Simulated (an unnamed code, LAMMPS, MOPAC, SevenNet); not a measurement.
## Ladder of methods for the equilibrium volume per atom of corundum (α-Al2O3)

Reference value: 8.49 Å³/atom (measured, 300 K, copied from a table, unchecked, no zero-point or thermal correction; as tabulated in BurnMan's mineral tables).

```
level (code)                                  value (Å³/atom)
--------------------------------------------  ---------------
ionic model lewis1985b (shell model, LAMMPS)             7.99
MNDO semi-empirical Hartree-Fock (MOPAC)                 8.93
SevenNet-0                                               8.76
LDA (unnamed code)                                                ?
PBE (unnamed code)                                             8.76
PBEsol-D3(BJ) (unnamed code)                                   8.43
r²SCAN-D4 (unnamed code)                                       8.44
```

Task: Fill in the missing entries.

Result: 
- LDA (unnamed code), value (Å³/atom): 8.32

Differences against the reference: ionic model lewis1985b -5.9 %, MNDO semi-empirical Hartree-Fock (MOPAC) +5.2 %, SevenNet-0 +3.2 %, LDA -2.0 %, PBE +3.2 %, PBEsol-D3(BJ) -0.7 %, r²SCAN-D4 -0.6 %.

The reference is not for a static lattice or low temperature, so close values are not ranked against it.

The reference isn't brought to a static lattice, while the calculations are for one, so the differences are not the levels' errors alone. A static lattice is as a rule a little smaller than the measured one.  MNDO semi-empirical Hartree-Fock (MOPAC): the method was fitted mainly to molecules. MNDO semi-empirical Hartree-Fock (MOPAC): the run uses a supercell at the zone centre in place of a k mesh. Cutoffs differ between the levels. The unnamed code's density-functional and Hartree–Fock values are scalar-relativistic unless marked +SOC, with PAW data made under PBE.

Empirical potentials (ionic model lewis1985b) are fitted to chosen data: where that held the value shown, agreement is built in, and what lay outside the fit can be far off. Machine-learned potentials (SevenNet-0) are trained on DFT data: a solid inside that data is no test of them.

Differences are worked out from the printed values.
